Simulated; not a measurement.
Input:

Input:
```yaml
crystal:
  periodic: [false, false, false]
  atoms:
    - {symbol: Si, position_ang: [0.00024619, -0.01101351, 1.17211551]}
    - {symbol: Si, position_ang: [-0.00024619, 0.01101351, -1.17211551]}
    - {symbol: H, position_ang: [-0.00038068, 1.37523852, 1.69966304]}
    - {symbol: H, position_ang: [-1.20404743, -0.71202958, 1.68030332]}
    - {symbol: H, position_ang: [1.20549084, -0.71075196, 1.67980924]}
    - {symbol: H, position_ang: [0.00038068, -1.37523852, -1.69966304]}
    - {symbol: H, position_ang: [-1.20549084, 0.71075196, -1.67980924]}
    - {symbol: H, position_ang: [1.20404743, 0.71202958, -1.68030332]}
basis:
  gaussian:
    orbitals: def2-TZVP
hamiltonian:
  xc: {name: PBE0}
relax: {f_tol: 0.003, max_steps: 100}
```

What final total energy does it print?

-582.33824 Eh (PBE0/def2-TZVP). The basis has 110 functions.
